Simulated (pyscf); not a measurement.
## Addition across a multiple bond or ene-type step: Cl–GaH–Cl + H₂C=CH₂ -> H₃C–CH₂–Ga(Cl)–Cl

Gas phase, singlet surface, charge 0. Bonds broken: Ga2–H4. Bonds formed: Ga2–C5, H4–C6. Optimised with ωB97X-D3(BJ)/def2-SVP in PySCF.

Transition state (Å):

```xyz
10

Cl     0.6228    -0.5559     2.2010
Ga    -0.8076    -0.5951     0.6001
Cl    -2.0276    -2.3122     0.1834
H     -1.7601     0.7656     0.6678
C      0.0151     0.1796    -1.1519
C     -0.9297     1.1686    -0.7706
H      1.0749     0.3784    -0.9716
H     -0.2418    -0.4923    -1.9752
H     -0.6026     2.0892    -0.2773
H     -1.9024     1.2297    -1.2683
```

One imaginary mode, 833i cm⁻¹; descent along it reached the two sides named, in the forms told below.

| bond | change | reactant side (Å) | saddle | product side |
|---|---|---|---|---|
| Ga2–H4 | breaks | 1.549 | 1.662 | 2.9 |
| Ga2–C5 | forms | 2.6 | 2.085 | 1.946 |
| H4–C6 | forms | 3.0 | 1.709 | 1.102 |

Electronic energies relative to the separated reactants (eV):

```json
[
 {"level": "ωB97X-D3(BJ)/def2-TZVP", "barrier": "0.55", "reaction energy": "-1.61", "reverse barrier": "2.16"},
 {"level": "PBE/def2-TZVP", "barrier": "0.57", "reaction energy": "-1.45", "reverse barrier": "2.02"},
 {"level": "r²SCAN/def2-TZVP", "barrier": "0.47", "reaction energy": "-1.52", "reverse barrier": "1.99"},
 {"level": "B3LYP-D3(BJ)/def2-TZVP", "barrier": "0.73", "reaction energy": "-1.40", "reverse barrier": "2.13"},
 {"level": "PBE0-D3(BJ)/def2-TZVP", "barrier": "0.46", "reaction energy": "-1.63", "reverse barrier": "2.09"},
 {"level": "M06-2X/def2-TZVP", "barrier": "0.55", "reaction energy": "-1.53", "reverse barrier": "2.08"},
 {"level": "ωB97M-D3(BJ)/def2-TZVP", "barrier": "0.72", "reaction energy": "-1.43", "reverse barrier": "2.15"},
 {"level": "HF/def2-TZVP", "barrier": "1.28", "reaction energy": "-1.10", "reverse barrier": "2.38"}
]
```

With ωB97M-D3(BJ)/def2-TZVP energies and thermal terms (ideal gas, 1 atm, RRHO with modes under 100 cm⁻¹ raised to 100, one conformer, R ln 2 for rigid chiral ones), in eV:

```csv
T (K),ΔH‡,ΔG‡,ΔH,ΔG
298,0.75,1.24,-1.25,-0.81
600,0.76,1.74,-1.23,-0.37
900,0.79,2.23,-1.20,+0.06
1200,0.81,2.70,-1.17,+0.48
```

On the reactant side the descent ends in a bound adduct (not fully relaxed), 0.57 eV under the separated species and 1.11 eV under the saddle at ωB97X-D3(BJ)/def2-TZVP. On the product side the descent ends with the ethyl group near eclipsed about its C–C bond, probably a rotational saddle and not a separate conformer, 0.16 eV over the lowest minimum found and 2.00 eV under the saddle at ωB97X-D3(BJ). At the saddle there is also a short C–Ga contact that neither side keeps. One saddle was located; it need not be the lowest between these sides. Elements up to Kr have no core potential and no relativistic terms here.
